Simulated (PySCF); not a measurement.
Zinc-blende AlN (metastable phase) was calculated with PBE0 (GTH pseudopotentials, Gaussian basis, DZ basis; PySCF).

The same calculation (at the measured cell, 10.503 Å³/atom) with different numerical settings:

```csv
run,k mesh,gap on the mesh (eV),total energy (eV/atom),rough time
1,2×2×2,5.108,-164.0079,50 core-s
2,3×3×3,6.338,-164.5956,2 core-min
3,4×4×4,5.181,-164.6609,30 core-min
```

The gap is indirect, from Γ to X. The 3×3×3 mesh has no point at X, so its gap is the direct one at Γ and can't be compared with the other two.

In the column total energy (eV/atom) the first row differs from the last by +0.6530 and the next to last by +0.0653.

The last row is no converged limit: the k mesh isn't extrapolated, and the basis stays at DZ.
